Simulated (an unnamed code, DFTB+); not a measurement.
System: acetone, C$_{3}$H$_{6}$O, charge 0, multiplicity 1. SMILES: CC(C)=O

Atoms: O1, C2, C3, C4, H5, H6, H7, H8, H9, H10. Bonds: O1-C2, C2-C3, C2-C4, C3-H5, C3-H7, C3-H8, C4-H6, C4-H9, C4-H10.

Bond lengths (Å) and angles (degrees) optimised at SCC-DFTB with DFTB+; HF/6-31G* with the unnamed code; B3LYP/6-31G* with the unnamed code, each started from the B3LYP-D3(BJ)/def2-TZVP structure (unnamed code) of the last column. A row stands for all coordinates that are equal there; 9 of 11 kinds are shown. 6-31G* holds six Cartesian d functions. No wavenumbers were computed at SCC-DFTB, so these may be saddle points.

| coordinate | SCC-DFTB | HF/6-31G* | B3LYP/6-31G* | B3LYP-D3(BJ)/def2-TZVP |
|---|---|---|---|---|
| O1-C2 | 1.205 | 1.192 | 1.216 | 1.209 |
| C2-C3 | 1.516 | 1.514 | 1.521 | 1.513 |
| C3-H5 | 1.095 | 1.081 | 1.092 | 1.087 |
| C3-H7 | 1.098 | 1.086 | 1.097 | 1.093 |
| O1-C2-C3 | 122.1 | 121.7 | 121.7 | 121.8 |
| C3-C2-C4 | 115.7 | 116.6 | 116.5 | 116.4 |
| C2-C3-H5 | 110.3 to 111.0 | 109.8 to 110.3 | 109.8 to 110.5 | 110.1 |
| C2-C3-H8 | 110.4 | 110.4 | 110.5 | 110.2 |
| H5-C3-H7 | 108.8 | 109.5 | 109.5 | 109.7 |

A range marks coordinates that this level makes unequal.

Mean signed difference of all 9 bond lengths from B3LYP-D3(BJ)/def2-TZVP: SCC-DFTB 0.004 Å, HF/6-31G* -0.006 Å, B3LYP/6-31G* 0.005 Å.
